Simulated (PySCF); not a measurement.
Work out the structure from these simulated measurements.

Formula: C3H5ClO.

| Property | Result |
| --- | --- |
| NMR, other nuclei | isotropic shieldings of nuclei other than C and H, by class: -355 (1 O), 848 (1 Cl) ppm [GIAO B3LYP/pcSseg-2] |
| UV, first state | lowest singlet excitation: 4.37 eV (283 nm, f = 0.000) [TDDFT CAM-B3LYP/def2-SVPD] |
| Rotational structure | rotational constants A, B, C: 16.518, 1.639, 1.519 GHz [PBE0-D3(BJ)/def2-SVP] |
| Polarisability | 54.2 au [CAM-B3LYP/def2-SVPD] |
| 13C NMR | chemical shifts (computed TMS as zero) by class: 208.8 (1 C), 55.4 (1 C), 45.1 (1 C) ppm [GIAO B3LYP/pcSseg-2] |
| UV, strongest line | among the 10 lowest singlet transitions: S7 at 8.15 eV (152 nm, f = 0.126) [TDDFT CAM-B3LYP/def2-SVPD] |
| Valence photoelectron | vertical ionisation energy: 10.37 eV [ΔSCF CAM-B3LYP/def2-SVPD] |

Electronic properties: PySCF, gas phase, density fitting. Levels stand in brackets. One conformer (not necessarily the lowest) at the PBE0-D3(BJ)/def2-SVP geometry, without solvent, vibrations or thermal averaging. NMR values are class means; diastereotopic atoms form classes of their own.

Problem. Propose a structure and show how it fits.

Solution. Numbering: `[O:1]=[CH:2][CH2:3][CH2:4][Cl:5]`. Its formula, C3H5ClO, gives 1 degree of unsaturation: 0 rings and 1 π bond in the structure found. 3 carbons fall into 3 classes; from least to most shielded: aldehyde carbon [C2] (208.8 ppm), sp3 carbon next to a carbonyl [C3] (55.4 ppm), sp3 C–Cl carbon [C4] (45.1 ppm). The other shieldings belong to: -355 ppm, aldehyde oxygen [O1]; 848 ppm, alkyl chlorine [Cl5]. The first electron is taken from the HOMO, whose largest Löwdin shares are 0.51 on the aldehyde oxygen, 0.15 on the aldehyde carbon, 0.12 on the alkyl chlorine and 0.10 on the sp3 carbon next to a carbonyl. The optimised geometry has point group Cs and is an asymmetric top. Structure: `C(CCCl)=O` (3-chloropropanal). Computed isomers that give other values at the same levels: `ClC[C@@H]1CO1` (lowest singlet excitation: 7.37 eV (168 nm, f = 0.007)); `C=C(Cl)OC` (rotational constant A: 5.354 GHz; this holds for the one conformer computed); `ClC1COC1` (rotational constant A: 10.669 GHz; this holds for the one conformer computed). The assignments are read from this structure; whether some other isomer fits the data as well wasn't checked.

Shape of the structure used: `[O:1]=[CH:2][CH2:3][CH2:4][Cl:5]`: O1–C2–C3–C4 0°, C2–C3–C4–Cl5 180°.

Wall times with 10 atoms in the input: B3LYP/pcSseg-2 NMR shielding, 36 s; PBE0-D3(BJ)/def2-SVP geometry optimisation (3 runs), 11 to 48 s each; TDDFT CAM-B3LYP/def2-SVPD (2 runs), 96 s to 1.7 min each. They ran on one thread of Arm Neoverse V2 or Intel Xeon Platinum 8259CL (where recorded). Each time covers all that its run computed. Some hosts were shared, so the times are rough.
